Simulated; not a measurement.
Job for the program: R-PBE/def2-TZVPPD on SO2 (SMILES O=S=O) with ghost functions. Files ending in .json are basis or fitting sets from the Basis Set Exchange.

Input:
```yaml
crystal:
  periodic: [false, false, false]
  atoms:
    - {symbol: O, position_ang: [-0.33595288, 0.66260681, 2.00924566]}
    - {symbol: S, position_ang: [-0.19430013, -0.57048940, 2.75158564]}
    - {symbol: O, position_ang: [-0.53505073, -0.55502942, 4.14432633]}
basis:
  gaussian:
    orbitals: def2-TZVPPD.json
    ghost_atoms:
      - {symbol: F, position_ang: [0.35084368, 0.50696988, -0.65679428]}
      - {symbol: H, position_ang: [0.08404084, 0.72411377, 0.21057448]}
hamiltonian:
  xc: {name: PBE}
scf: {lower_state_search: off}
```

The log:

```
WARN dft: RAYON_NUM_THREADS=1 ignored (pool sized by the plan → 1); use --threads N
Functional definition: PBE
these checks for a lower state are left out or cut short: stability, starts, cluster_reference, orbital_swaps, neighbouring_geometries, increment
integrals: 0.09 GiB planned
930 factors; their error is unknown
mean field: 0.65 GiB planned
mean field evaluation 1: about -14912.4694 eV, gradient 8.0e1 eV
mean field evaluation 2: about -14846.2093 eV, gradient 2.0e2 eV
mean field evaluation 4: about -14921.9510 eV, gradient 2.2e1 eV
mean field evaluation 8: about -14922.8741 eV, gradient 2.2e-1 eV
mean field evaluation 16: about -14922.8648 eV, gradient 3.1e-5 eV
mean field -14922.86480382 eV, -548.4051664592 hartree, gradient 6.0e-6 eV, S^2 0.000000; 0 other end points of the search recorded, 0 dependent functions left out
reference -14922.86485096 eV, -548.4051681918 hartree; 16, 16 occupied and 172, 172 virtual orbitals, 930 factors
Total energy: -14922.86485096 eV, -548.4051681918 hartree
Checks for a lower state left out: stability, starts, cluster_reference, orbital_swaps, neighbouring_geometries, increment
```

Self-consistency was reached.

Cost: around 1.7 core-seconds (rough).
